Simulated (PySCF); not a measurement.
Gas-phase reaction: t-C₂H₂Cl₂ + 2 C₃H₈ ⇌ 2 CH₃Cl + 6 CH₂

Computed with PySCF and rigid-rotor harmonic-oscillator thermochemistry at 1 bar. † marks an energy on the PBE0/def2-TZVP geometry and frequencies; other levels use their own. 6-31G* has spherical d functions here. Open shells (unrestricted): CH₂ (multiplicity 3); the rest are closed-shell singlets.

M06-2X/def2-TZVP† gives ΔH°(298 K) = 2338 kJ.

**Question.** What do PBE/def2-SVP, HF/6-31G*, PBE0/def2-SVP† give?

**Answer.** PBE/def2-SVP: 2467 kJ; HF/6-31G*: 1551 kJ; PBE0/def2-SVP†: 2393 kJ. For scale, ΔH°(298 K) is 2338 kJ at this level, 2404 kJ at ωB97M-V/def2-TZVP†, and runs from 1525 to 3333 kJ over the 20 levels computed.
